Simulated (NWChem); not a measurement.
**SiH2ClO (SMILES O[SiH]Cl): levels of theory compared**

We compute a comparison of 4 runs (UHF/STO-3G, UHF/def2-SVP, UB3LYP/6-31G*, UPBE0/def2-SVP) of SiH2ClO. 

The results are computed with NWChem 7.3.0.

1 further run of the same task is left out (set aside as unsound or not needed).

### 1 Starting point

SiH2ClO has 5 atoms, charge 0, and is taken as a doublet. As SMILES, `O[SiH]Cl`. The coordinates come from a PBE0-D4/def2-TZVP relaxation. This is one conformer, not always the lowest.

Bond lengths: O1–Si2 1.639 Å, Si2–Cl3 2.065 Å, O1–H4 0.959 Å, Si2–H5 1.488 Å. Angles: O1–Si2–Cl3 111.1°, O1–Si2–H5 105.3°, Cl3–Si2–H5 108.3°, Si2–O1–H4 118.3°.

### 2 Energy and forces at UHF/STO-3G (run 1)

File a.xyz:

```xyz
5

O     -0.806100    -0.432000    -0.746500
Si    -0.092300     0.479800     0.414000
Cl     1.606600    -0.440800     1.143600
H     -1.024100    -1.343200    -0.540000
H      0.316000     1.736300    -0.271100
```

File a.nw:

```
echo
START a
memory total 2200 mb
GEOMETRY noautosym nocenter noautoz
   load a.xyz
END
BASIS spherical bse
   * library STO-3G
END
SCF
   doublet
   uhf
   thresh 1e-08
   maxiter 80
   print low
END
TASK scf gradient
```

Command:

```console
nwchem a.nw > a.out
```

Log:

```text
[...]
  functions       =    25
[...]
  wavefunction    = UHF
[...]
         Total SCF energy =   -815.207008597228
      One electron energy =  -1414.011205489927
      Two electron energy =    457.794801756316
 Nuclear repulsion energy =    141.009395136383
                       Sz =      0.5000
                 Sz(Sz+1) =      0.7500
                      S^2 =      0.7534
[...]
                         UHF ENERGY GRADIENTS
    atom               coordinates                        gradient
                 x          y          z           x          y          z
   1 O      -1.523308  -0.816362  -1.410680   -0.002449  -0.021962   0.027981
   2 Si     -0.174422   0.906691   0.782347    0.012112  -0.037052   0.002058
   3 Cl      3.036034  -0.832991   2.161091   -0.017523   0.009560  -0.003537
   4 H      -1.935268  -2.538280  -1.020452    0.002574   0.023727  -0.015509
   5 H       0.597153   3.281131  -0.512305    0.005286   0.025726  -0.010994
 Task  times  cpu:        1.7s     wall:        1.7s
 Total times  cpu:        1.7s     wall:        1.7s
```

It took 2.4 s on 1 thread of Intel Xeon Platinum 8259CL at 2.50GHz (Skylake/Cascade Lake), shared host; peak memory 0.1 GiB.

### 3 Energy and forces at UHF/def2-SVP (run 2)

File work.nw:

```
start work
title "ClH2OSi gradient"
memory stack 880 mb heap 220 mb global 1100 mb

geometry noautosym nocenter noautoz
  O       -0.806100      -0.432000      -0.746500
  Si      -0.092300       0.479800       0.414000
  Cl       1.606600      -0.440800       1.143600
  H       -1.024100      -1.343200      -0.540000
  H        0.316000       1.736300      -0.271100
end

basis spherical bse
  * library def2-SVP
end

scf
  nopen 1
  uhf
  thresh 1e-08
  maxiter 80
end

task scf gradient
```

Command:

```console
nwchem work.nw > work.out
```

Log:

```text
[...]
  functions       =    60
[...]
  wavefunction    = UHF
[...]
         Total SCF energy =   -824.213115407691
      One electron energy =  -1421.513126700997
      Two electron energy =    456.290616156924
 Nuclear repulsion energy =    141.009395136382
                       Sz =      0.5000
                 Sz(Sz+1) =      0.7500
                      S^2 =      0.7538
[...]
                         UHF ENERGY GRADIENTS
    atom               coordinates                        gradient
                 x          y          z           x          y          z
   1 O      -1.523308  -0.816362  -1.410680    0.004338   0.019560  -0.004933
   2 Si     -0.174422   0.906691   0.782347    0.000509  -0.011514   0.006642
   3 Cl      3.036034  -0.832991   2.161091   -0.004561   0.003584  -0.002585
   4 H      -1.935268  -2.538280  -1.020452   -0.002259  -0.014522   0.005258
   5 H       0.597153   3.281131  -0.512305    0.001973   0.002891  -0.004381
[...]
```

It took 9.9 s on 1 thread of Intel Xeon Platinum 8259CL at 2.50GHz (Skylake/Cascade Lake), shared host; peak memory 0.1 GiB.

Run 3 isn't shown in full; the table further down has it.

### 4 Energy and forces at UPBE0/def2-SVP (run 4)

File clh2osi.nw:

```
start clh2osi
title "ClH2OSi gradient"
memory stack 880 mb heap 220 mb global 1100 mb
charge 0

geometry units angstrom noautosym nocenter noautoz
  O    -0.806100   -0.432000   -0.746500
  Si   -0.092300    0.479800    0.414000
  Cl    1.606600   -0.440800    1.143600
  H    -1.024100   -1.343200   -0.540000
  H     0.316000    1.736300   -0.271100
end

basis spherical bse
  O library def2-SVP
  Si library def2-SVP
  Cl library def2-SVP
  H library def2-SVP
end

dft
  xc pbe0
  mult 2
  grid xfine
  convergence energy 1e-08
  iterations 100
  mulliken
  print medium
end

task dft gradient
```

Command:

```console
nwchem clh2osi.nw > clh2osi.out
```

Log:

```text
[...]
          Wavefunction type:  spin polarized.
          No. of atoms     :     5
          No. of electrons :    41
[...]
          Charge           :     0
          Spin multiplicity:     2
[...]
          AO basis - number of functions:    60
[...]
              XC Information
              --------------
                         PBE0 Method XC Functional
                     Hartree-Fock (Exact) Exchange  0.250
          PerdewBurkeErnzerhof Exchange Functional  0.750
            Perdew 1991 LDA Correlation Functional  1.000 local
           PerdewBurkeErnz. Correlation Functional  1.000 non-local
[...]
 d= 0,ls=0.0,diis     1   -825.4413319243 -9.66D+02  9.74D-03  1.38D-01     3.5
[...]
 d= 0,ls=0.0,diis    10   -825.5065341892 -6.84D-09  1.20D-06  5.85D-09    26.1
[...]
         Total DFT energy =     -825.506534189216
      One electron energy =    -1421.880309475902
           Coulomb energy =      513.570473615537
    Exchange-Corr. energy =      -58.206093465234
 Nuclear repulsion energy =      141.009395136382
[...]
      <S2> =      0.7517 (Exact =     0.7500)
[...]
  wavefunction    = open shell
                         DFT ENERGY GRADIENTS
    atom               coordinates                        gradient
                 x          y          z           x          y          z
   1 O      -1.523308  -0.816362  -1.410680    0.004397   0.004290   0.009272
   2 Si     -0.174422   0.906691   0.782347   -0.000438  -0.007786  -0.007041
   3 Cl      3.036034  -0.832991   2.161091   -0.005011   0.002785  -0.002391
   4 H      -1.935268  -2.538280  -1.020452    0.001340   0.003102  -0.000579
   5 H       0.597153   3.281131  -0.512305   -0.000287  -0.002391   0.000739
[...]
```

Run time: 32 s. Hardware: 1 thread of Intel Xeon Platinum 8259CL at 2.50GHz (Skylake/Cascade Lake), shared host; peak memory 0.13 GiB.

### 5 All runs side by side

| run | level | iteration cap | module | energy (Eh) | ⟨S²⟩ | largest force (eV/Å) | wall time |
| --- | --- | --- | --- | --- | --- | --- | --- |
| 1 | UHF/STO-3G | 80 | scf | -815.207009 | 0.753 | 2.007 | 2.4 s |
| 2 | UHF/def2-SVP | 80 | scf | -824.213115 | 0.754 | 1.061 | 9.9 s |
| 3 | UB3LYP/6-31G* (spherical functions) | 100 | dft | -826.141581 | 0.751 | 0.679 | 34 s |
| 4 | UPBE0/def2-SVP | 100 | dft | -825.506534 | 0.752 | 0.572 | 32 s |

### 6 Outcome

| quantity | value |
| --- | --- |
| run 4: total energy | -825.50653 Eh |
| run 4: dipole moment | 1.40 D |
| run 4: HOMO energy (highest over α and β) | -6.14 eV |
| run 4: LUMO energy (lowest over α and β) | -2.40 eV |
| run 4: ⟨S²⟩ | 0.752 |
| run 4: largest force on an atom | 0.572 eV/Å |

Totals of different functionals can't be ranked against each other. In run 1 the basis is minimal, so the values are rough. All runs together took 78 s, the longest 34 s.
